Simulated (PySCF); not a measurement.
C5H6, SMILES C1=CCC=C1, point group C2v.

Level: PBE0/pcSseg-1 in PySCF (density fitting, grid level 2); geometry and Hessian at that level, cubic constants and property derivatives from steps of ±0.6 along each species' dimensionless normal coordinates, second-order vibrational perturbation theory. The parent has the commonest isotopes.

Equilibrium geometry (Å):

| atom | x | y | z |
| --- | --- | --- | --- |
| C1 | 0.4915 | 1.1891 | -0.2228 |
| C2 | -0.8090 | 0.8634 | -0.1208 |
| C3 | -0.9262 | -0.6064 | 0.1249 |
| C4 | 0.4948 | -1.0696 | 0.1482 |
| C5 | 1.3037 | -0.0151 | -0.0553 |
| H6 | 0.8907 | 2.1835 | -0.4011 |
| H7 | -1.6552 | 1.5384 | -0.2001 |
| H8 | -1.5101 | -1.1096 | -0.6615 |
| H9 | -1.4462 | -0.8255 | 1.0705 |
| H10 | 0.7984 | -2.0996 | 0.3062 |
| H11 | 2.3891 | -0.0380 | -0.0919 |

Species: ²H at 8. Output of the displacement run:

```
mode    cm-1    km/mol   phi_rrr   E(+)/cm-1  E(-)/cm-1
  1    302.54     9.22      -0.4      57.83      57.88
  2    515.10     0.06       0.3      92.98      92.97
  3    670.09    65.10      -1.5     121.45     121.55
  4    710.77     0.69      -0.2     129.53     129.49
  5    799.46    12.72       0.3     144.09     144.09
  6    803.98     6.66       1.2     144.78     144.70
  7    831.76     0.05       0.1     149.75     149.74
  8    869.17    50.84      -8.2     156.37     156.93
  9    939.47    14.23     -96.1     165.79     172.72
 10    967.58     0.01       0.7     175.04     174.94
 11    968.80     0.36      -0.3     175.38     175.39
 12   1028.81     0.34    -180.2     178.99     191.95
 13   1044.76     7.88      -0.0     188.26     188.25
 14   1109.63     3.67      -0.8     200.13     200.18
 15   1125.58     1.59     -23.8     202.11     203.83
 16   1237.13    24.08      14.6     223.67     222.61
 17   1242.33     0.94       2.6     224.08     223.76
 18   1323.07     1.27      -0.1     238.39     238.30
 19   1411.75     5.78      63.2     256.58     252.03
 20   1575.03     3.12     309.6     294.94     272.66
 21   1658.61     0.19       0.6     298.82     298.78
 22   2242.80     1.59   -1223.2     362.90     450.76
 23   3054.60     3.22   -1947.6     485.71     625.47
 24   3213.68     2.95      17.9     580.98     579.70
 25   3223.54     4.63    -283.6     571.45     591.84
 26   3241.13     8.37      13.6     585.71     584.73
 27   3247.55     1.72    -975.5     550.86     621.04
```

For the shielding of H9 (σe = 28.38 ppm):

| mode | ω (cm⁻¹) | Σr φrrs (cm⁻¹) | ∂σ/∂q | ∂²σ/∂q² |
| --- | --- | --- | --- | --- |
| 1 | 303 | 37 | -0.081 | -0.463 |
| 2 | 515 | 3 | 0.000 | -0.088 |
| 3 | 670 | 18 | -0.155 | -0.013 |
| 4 | 711 | 0 | 0.000 | -0.039 |
| 5 | 799 | 0 | 0.000 | -0.053 |
| 6 | 804 | -10 | 0.020 | 0.010 |
| 7 | 832 | -1 | 0.000 | -0.024 |
| 8 | 869 | -135 | 0.008 | -0.069 |
| 9 | 939 | -344 | -0.107 | -0.063 |
| 10 | 968 | 2 | -0.042 | -0.008 |
| 11 | 969 | -2 | 0.002 | -0.017 |
| 12 | 1029 | -595 | -0.035 | -0.012 |
| 13 | 1045 | 1 | 0.000 | -0.370 |
| 14 | 1110 | -5 | 0.000 | -0.054 |
| 15 | 1126 | -458 | -0.067 | -0.044 |
| 16 | 1237 | 137 | -0.132 | -0.673 |
| 17 | 1242 | 5 | -0.002 | -0.375 |
| 18 | 1323 | -1 | 0.000 | -0.039 |
| 19 | 1412 | -58 | 0.110 | -0.014 |
| 20 | 1575 | 558 | 0.041 | -0.043 |
| 21 | 1659 | 3 | 0.000 | -0.019 |
| 22 | 2243 | -202 | -0.279 | -0.037 |
| 23 | 3055 | -409 | -2.345 | 0.567 |
| 24 | 3214 | 2 | 0.000 | -0.004 |
| 25 | 3224 | -164 | 0.071 | -0.004 |
| 26 | 3241 | 1 | 0.000 | -0.006 |
| 27 | 3248 | -530 | -0.071 | -0.005 |

Q: Work out the zero-point average of this shielding.

A: With ⟨qs⟩ = −Σr φrrs/(4ωs) and ⟨qs²⟩ = 1/2: the mean displacements are -0.030, -0.001, -0.007, 0.000, 0.000, 0.003, 0.000, 0.039, 0.092, -0.001, 0.001, 0.145, 0.000, 0.001, 0.102, -0.028, -0.001, 0.000, 0.010, -0.088, 0.000, 0.023, 0.033, 0.000, 0.013, 0.000, 0.041. The anharmonic term Σ (∂σ/∂q)⟨q⟩ is -0.10 ppm, the harmonic term ¼ Σ ∂²σ/∂q² is -0.49 ppm, so ⟨σ⟩ = 27.78 ppm.

Time and hardware: of two timed runs behind this (inputs of 11 atoms), the shorter took 9.3 min of wall time and the longer 27 min, on one thread of Arm Neoverse V1. The hosts were shared, so the times are rough.
